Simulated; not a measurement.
A set of cells, compared by their volume per atom.

Cell A: V (bcc, Im-3m), 1 atom in the cell; spin state with PBE: no moments, k-point mesh 28×28×28 on the run's own vectors.
```
CELL_PARAMETERS angstrom
     -1.49934     1.49934     1.49934
      1.49934    -1.49934     1.49934
      1.49934     1.49934    -1.49934
ATOMIC_POSITIONS crystal
  V  0.00000 0.00000 0.00000
```

Cell B: V (diamond, Fd-3m), 2 atoms in the cell; this is a structure built by hand that this text hasn't matched to a measured one; spin state with PBE: parallel moments, net moment 3.7 μB a cell, k-point mesh 18×18×18 on the run's own vectors.
```
CELL_PARAMETERS angstrom
      0.00000     2.73270     2.73270
      2.73270     0.00000     2.73270
      2.73270     2.73270     0.00000
ATOMIC_POSITIONS crystal
  V  0.00000 0.00000 0.00000
  V  0.25000 0.25000 0.25000
```

Computed with an electronic-structure code (plane waves, PAW), the program's default PAW set. Each column's cells are at rest at that level. The structures are the rest points that the relaxations reached, not proven lowest. The meshes named are those of the closing points.

Values (Å³):

```csv
system,PBE,r2SCAN (own geometry)
A,13.48,13.28
B,20.41,20.18
```

With PBE the value of B exceeds that of A by 6.93 Å³. With r2SCAN (own geometry) the value of B exceeds that of A by 6.9 Å³.

The program is a code for electronic structure.
